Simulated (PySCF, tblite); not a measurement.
# NClO: protonation, part 2 of 2

tblite 0.8.0 and PySCF 2.14.0. Atoms count from 0. Earlier steps stand in the parts before.

## Step 16: Single point (NClO): wavefunction

Geometry: PBE0-D3(BJ)/def2-SVP.

The job: settings as JSON, then the geometry in Å.

```
{"job": {"kind": "sp", "xc": "MP2", "basis": "ma-def2-TZVP", "grid": 2}, "charge": 0, "multiplicity": 1}
O      0.247071     1.013583     0.549056
N     -0.508799     0.289020     0.123346
Cl     0.286802    -1.305188    -0.696201
```

Level: wavefunction single point, frozen core, gas phase.

What it wrote:

```text
final grid: 33952 points
cycle   1  E = -588.6048136822  dE =  3.754e-01  |g| = 8.024e-01  |ddm| = 1.557e+00
cycle   2  E = -588.6581817409  dE = -5.337e-02  |g| = 7.270e-01  |ddm| = 9.355e-01
cycle   3  E = -588.7629540878  dE = -1.048e-01  |g| = 6.848e-02  |ddm| = 3.980e-01
cycle   4  E = -588.7650951104  dE = -2.141e-03  |g| = 3.915e-02  |ddm| = 7.930e-02
cycle   5  E = -588.7660446822  dE = -9.496e-04  |g| = 2.204e-02  |ddm| = 5.484e-02
cycle   6  E = -588.7665410515  dE = -4.964e-04  |g| = 1.040e-02  |ddm| = 4.428e-02
cycle   7  E = -588.7667035577  dE = -1.625e-04  |g| = 3.587e-03  |ddm| = 3.543e-02
cycle   8  E = -588.7667128728  dE = -9.315e-06  |g| = 8.752e-04  |ddm| = 8.076e-03
cycle   9  E = -588.7667133387  dE = -4.658e-07  |g| = 2.840e-04  |ddm| = 1.540e-03
cycle  10  E = -588.7667133938  dE = -5.518e-08  |g| = 1.198e-04  |ddm| = 4.619e-04
cycle  11  E = -588.7667134039  dE = -1.003e-08  |g| = 3.329e-05  |ddm| = 2.312e-04
cycle  12  E = -588.7667134050  dE = -1.080e-09  |g| = 8.993e-06  |ddm| = 6.533e-05
converged SCF energy = -588.7667134050
E(HF, exact integrals) = -588.7668512501
E(MP2) = -589.3966207765
```

It took 1.8 s on 1 thread of Arm Neoverse V2, shared host; peak memory 0.49 GiB.

## Step 17: Single point (ClHNO+): wavefunction

Geometry: PBE0-D3(BJ)/def2-SVP.

The job: settings as JSON, then the geometry in Å.

```
{"job": {"kind": "sp", "xc": "MP2", "basis": "ma-def2-TZVP", "grid": 2}, "charge": 1, "multiplicity": 1}
O      0.166692     1.012358     0.543128
N     -0.423045     0.164692     0.025706
Cl     0.257500    -1.220900    -0.648285
H     -1.474746     0.197684    -0.068210
```

With the program's defaults for keys left out, this is: wavefunction single point, frozen core, gas phase.

What it wrote:

```text
final grid: 39320 points
cycle   1  E = -588.7125533297  dE =  1.267e+00  |g| = 1.100e+00  |ddm| = 1.580e+00
cycle   2  E = -588.8133147716  dE = -1.008e-01  |g| = 1.070e+00  |ddm| = 1.017e+00
cycle   3  E = -589.0043975493  dE = -1.911e-01  |g| = 1.046e-01  |ddm| = 4.468e-01
cycle   4  E = -589.0088771854  dE = -4.480e-03  |g| = 6.749e-02  |ddm| = 1.116e-01
cycle   5  E = -589.0107036134  dE = -1.826e-03  |g| = 2.578e-02  |ddm| = 6.637e-02
cycle   6  E = -589.0114748300  dE = -7.712e-04  |g| = 1.379e-02  |ddm| = 5.573e-02
cycle   7  E = -589.0116346015  dE = -1.598e-04  |g| = 4.615e-03  |ddm| = 3.062e-02
cycle   8  E = -589.0116465787  dE = -1.198e-05  |g| = 9.226e-04  |ddm| = 8.334e-03
cycle   9  E = -589.0116471683  dE = -5.896e-07  |g| = 2.604e-04  |ddm| = 2.003e-03
cycle  10  E = -589.0116472173  dE = -4.903e-08  |g| = 7.939e-05  |ddm| = 5.403e-04
cycle  11  E = -589.0116472226  dE = -5.279e-09  |g| = 2.927e-05  |ddm| = 1.627e-04
converged SCF energy = -589.0116472226
E(HF, exact integrals) = -589.0117658502
E(MP2) = -589.6270722667
```

It took 2.3 s on 1 thread of Arm Neoverse V2, shared host; peak memory 0.52 GiB.

## Step 18: Protonation: MP2/ma-def2-TZVP

This step combines the energies above: geometries from PBE0-D3(BJ)/def2-SVP, zero-point and thermal terms from PBE0-D3(BJ)/def2-SVP.

The job: settings as JSON, then the geometry in Å.

```
{"job": {"kind": "pa", "geom": {"xc": "PBE0", "basis": "def2-SVP", "d3": "d3bj", "grid": 1}, "hess": 1, "level": {"xc": "MP2", "basis": "ma-def2-TZVP"}}, "charge": 0, "multiplicity": 1}
O      0.247071     1.013583     0.549056
N     -0.508799     0.289020     0.123346
Cl     0.286802    -1.305188    -0.696201
```

Output (the driver's rows laid out field by field):

```text
protonation site by site, MP2/ma-def2-TZVP // PBE0-D3(BJ)/def2-SVP

row 1
  formula                 ClHNO
  charge                  1
  multiplicity            1
  smiles                  O=[NH+]Cl
  kept                    yes
  pieces                  1
  point_group             Cs
  atom                    1
  element                 N
  electronic              605.05
  enthalpy                576.93
  free_energy             543.58
  share_gas               1.0
```

Wall time 4.2 s (1 thread of Arm Neoverse V2, shared host); peak memory 0.52 GiB.

Energy given off on adding a proton (kJ/mol, gas phase, 298 K for the thermal columns):

| site | product | electronic | enthalpy | free energy |
| --- | --- | --- | --- | --- |
| N1 | O=[NH+]Cl | 605.0 | 576.9 | 543.6 |

## Step 19: Single point (NClO): HF/ma-def2-TZVP

Geometry: PBE0-D3(BJ)/def2-SVP.

The job: settings as JSON, then the geometry in Å.

```
{"job": {"kind": "sp", "xc": "HF", "basis": "ma-def2-TZVP", "grid": 2}, "charge": 0, "multiplicity": 1}
O      0.247071     1.013583     0.549056
N     -0.508799     0.289020     0.123346
Cl     0.286802    -1.305188    -0.696201
```

What it wrote:

```text
final grid: 33952 points
cycle   1  E = -588.6048136822  dE =  3.754e-01  |g| = 8.024e-01  |ddm| = 1.557e+00
cycle   2  E = -588.6581817409  dE = -5.337e-02  |g| = 7.270e-01  |ddm| = 9.355e-01
cycle   3  E = -588.7629540878  dE = -1.048e-01  |g| = 6.848e-02  |ddm| = 3.980e-01
cycle   4  E = -588.7650951104  dE = -2.141e-03  |g| = 3.915e-02  |ddm| = 7.930e-02
cycle   5  E = -588.7660446822  dE = -9.496e-04  |g| = 2.204e-02  |ddm| = 5.484e-02
cycle   6  E = -588.7665410515  dE = -4.964e-04  |g| = 1.040e-02  |ddm| = 4.428e-02
cycle   7  E = -588.7667035577  dE = -1.625e-04  |g| = 3.587e-03  |ddm| = 3.543e-02
cycle   8  E = -588.7667128728  dE = -9.315e-06  |g| = 8.752e-04  |ddm| = 8.076e-03
cycle   9  E = -588.7667133387  dE = -4.658e-07  |g| = 2.840e-04  |ddm| = 1.540e-03
cycle  10  E = -588.7667133938  dE = -5.518e-08  |g| = 1.198e-04  |ddm| = 4.619e-04
cycle  11  E = -588.7667134039  dE = -1.003e-08  |g| = 3.329e-05  |ddm| = 2.312e-04
cycle  12  E = -588.7667134050  dE = -1.080e-09  |g| = 8.993e-06  |ddm| = 6.533e-05
converged SCF energy = -588.7667134050
```

It took 0.37 s on 1 thread of Arm Neoverse V2, shared host.

## Step 20: Single point (ClHNO+): HF/ma-def2-TZVP

Geometry: PBE0-D3(BJ)/def2-SVP.

The job: settings as JSON, then the geometry in Å.

```
{"job": {"kind": "sp", "xc": "HF", "basis": "ma-def2-TZVP", "grid": 2}, "charge": 1, "multiplicity": 1}
O      0.166692     1.012358     0.543128
N     -0.423045     0.164692     0.025706
Cl     0.257500    -1.220900    -0.648285
H     -1.474746     0.197684    -0.068210
```

What it wrote:

```text
final grid: 39320 points
cycle   1  E = -588.7125533297  dE =  1.267e+00  |g| = 1.100e+00  |ddm| = 1.580e+00
cycle   2  E = -588.8133147716  dE = -1.008e-01  |g| = 1.070e+00  |ddm| = 1.017e+00
cycle   3  E = -589.0043975493  dE = -1.911e-01  |g| = 1.046e-01  |ddm| = 4.468e-01
cycle   4  E = -589.0088771854  dE = -4.480e-03  |g| = 6.749e-02  |ddm| = 1.116e-01
cycle   5  E = -589.0107036134  dE = -1.826e-03  |g| = 2.578e-02  |ddm| = 6.637e-02
cycle   6  E = -589.0114748300  dE = -7.712e-04  |g| = 1.379e-02  |ddm| = 5.573e-02
cycle   7  E = -589.0116346015  dE = -1.598e-04  |g| = 4.615e-03  |ddm| = 3.062e-02
cycle   8  E = -589.0116465787  dE = -1.198e-05  |g| = 9.226e-04  |ddm| = 8.334e-03
cycle   9  E = -589.0116471683  dE = -5.896e-07  |g| = 2.604e-04  |ddm| = 2.003e-03
cycle  10  E = -589.0116472173  dE = -4.903e-08  |g| = 7.939e-05  |ddm| = 5.403e-04
cycle  11  E = -589.0116472226  dE = -5.279e-09  |g| = 2.927e-05  |ddm| = 1.627e-04
converged SCF energy = -589.0116472226
```

It took 0.42 s on 1 thread of Arm Neoverse V2, shared host.

## Step 21: Protonation: HF/ma-def2-TZVP

This step combines the energies above: geometries from PBE0-D3(BJ)/def2-SVP, zero-point and thermal terms from PBE0-D3(BJ)/def2-SVP.

The job: settings as JSON, then the geometry in Å.

```
{"job": {"kind": "pa", "geom": {"xc": "PBE0", "basis": "def2-SVP", "d3": "d3bj", "grid": 1}, "hess": 1, "level": {"xc": "HF", "basis": "ma-def2-TZVP"}}, "charge": 0, "multiplicity": 1}
O      0.247071     1.013583     0.549056
N     -0.508799     0.289020     0.123346
Cl     0.286802    -1.305188    -0.696201
```

Output (the driver's rows laid out field by field):

```text
protonation site by site, HF/ma-def2-TZVP // PBE0-D3(BJ)/def2-SVP

row 1
  formula                 ClHNO
  charge                  1
  multiplicity            1
  smiles                  O=[NH+]Cl
  kept                    yes
  pieces                  1
  point_group             Cs
  atom                    1
  element                 N
  electronic              643.07
  enthalpy                614.96
  free_energy             581.6
  share_gas               1.0
```

It took 0.85 s on 1 thread of Arm Neoverse V2, shared host.

Energy given off on adding a proton (kJ/mol, gas phase, 298 K for the thermal columns):

| site | product | electronic | enthalpy | free energy |
| --- | --- | --- | --- | --- |
| N1 | O=[NH+]Cl | 643.1 | 615.0 | 581.6 |

## Step 22: Summary of results

This closing draws on all 2 parts.

| quantity | value |
| --- | --- |
| strongest single infrared mode (GFN2-xTB) | 1711 cm⁻¹, 640 km/mol |
| zero-point energy (GFN2-xTB) | 4.0 kcal/mol |
| point group | Cs |
| rotational constants (main isotopes) | 89.38, 5.78, 5.43 GHz |
| proton affinity (−ΔH), N1 (wB97X-D3(BJ)/def2-TZVP) | 610.5 kJ/mol |
| proton affinity (−ΔH), N1 (CCSD(T)/ma-def2-TZVP) | 594.4 kJ/mol |
| proton affinity (−ΔH), N1 (MP2/ma-def2-TZVP) | 576.9 kJ/mol |
| proton affinity (−ΔH), N1 (HF/ma-def2-TZVP) | 615.0 kJ/mol |

What this shows: No mode is imaginary among the 3: a minimum at this level. The strongest single mode, at 1711 cm⁻¹, moves mainly N1 and O0. Unscaled tight-binding wavenumbers are off by several per cent, some by more. Its intensities can rank the bands wrongly. Relaxing lowered the energy by 0.139 eV in 5 steps; the close pair that moved most is N1–Cl2, from 1.793 to 1.961 Å (PBE0/def2-SVP). The proton affinity (−ΔH) at N1 is 610.5 kJ/mol at wB97X-D3(BJ)/def2-TZVP; zero-point and thermal terms move it by -28.1 kJ/mol from the electronic value.
